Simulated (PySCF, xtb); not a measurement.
phenol (C6H6O), SMILES Oc1ccccc1. One conformer was computed; it need not be the lowest.

Harmonic wavenumbers (cm⁻¹) from xtb with GFN2-xTB at its own minimum, in rising order: 217, 373, 383, 432, 483, 500, 592, 656, 760, 822, 866, 883, 922, 927, 987, 1078, 1108, 1149, 1179, 1188, 1267, 1293, 1337, 1454, 1480, 1596, 1608, 3052, 3080, 3084, 3097, 3110, 3519.

What does TPSSh-D3(BJ)/def2-SVP (PySCF) give at its own minimum? (An estimate is asked for; the answer gives what the named calculation found.)

230, 388, 399, 420, 518, 528, 623, 703, 766, 827, 832, 896, 979, 1003, 1005, 1044, 1088, 1167, 1179, 1189, 1309, 1353, 1395, 1503, 1536, 1652, 1669, 3157, 3179, 3187, 3202, 3208, 3783. Paired by order, the mean absolute difference is 50 cm⁻¹ and the zero-point energies are 63.6 and 65.6 kcal/mol.
